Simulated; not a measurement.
Input file:

```yaml
crystal:
  periodic: [false, false, false]
  atoms:
    - {symbol: Si, position_ang: [0.000000, 0.000000, 0.581002]}
    - {symbol: B, position_ang: [0.000000, 0.000000, -1.824542]}
    - {symbol: H, position_ang: [0.000000, 1.559522, 1.690278]}
    - {symbol: H, position_ang: [0.000000, -1.559522, 1.690278]}
basis:
  gaussian: {orbitals: 6-31G}
magnetization: {spin_polarized: false, initial_magnetization: 3}
correlation: {active_space: {ras: {orbitals: [3, 3, 14], electrons: 29, max_holes: 2, max_particles: 2}, fixed_orbitals: true}}
accuracy: high
scf: {lower_state_search: full}
```

```sh
$ dft run in.yaml --threads 1 --pin off --events-out ev --progress --plain --max-ram 2393MiB
```

(1) One thing in this input was set wrong on purpose, beside settings that are merely unusual. What is the gravest fault, and what does the program do?

Answers

(1) Electron count of the space is wrong. How the run ends: stopped by an error.
```
590 factors; integrals over basis functions are off by at most 2.9e-9 eV
mean field evaluation 1: about -8554.7908 eV, gradient 6.8e0 eV
mean field evaluation 2: about -8554.7927 eV, gradient 6.8e0 eV
mean field evaluation 4: about -8556.0028 eV, gradient 2.1e0 eV
mean field evaluation 8: about -8556.3260 eV, gradient 3.8e-1 eV
mean field evaluation 16: about -8556.3306 eV, gradient 3.1e-7 eV
mean field evaluation 32: about -8555.2556 eV, gradient 6.6e0 eV
mean field evaluation 64: about -8554.5289 eV, gradient 6.8e-2 eV
mean field evaluation 96: about -8556.3289 eV, gradient 2.0e-1 eV
mean field evaluation 128: about -8554.5258 eV, gradient 1.1e-3 eV
mean field evaluation 160: about -8554.5243 eV, gradient 1.9e-1 eV
mean field evaluation 192: about -8552.1149 eV, gradient 1.5e1 eV
mean field -8556.33059231 eV, -314.4393495782 hartree, gradient 2.9e-8 eV, S^2 3.750000; 15 other end points of the search recorded, 0 dependent functions left out
reference -8556.33059231 eV, -314.4393495782 hartree; 12, 9 occupied and 14, 17 virtual orbitals, 590 factors
Error: 29 electrons in 20 orbitals form no window around the highest filled level of the reference
```

Timing: the calculation behind this (4 atoms in its input) lasted 0.54 s of wall time on one thread of Arm Neoverse V2. The host was shared with other jobs. The program was a development build.
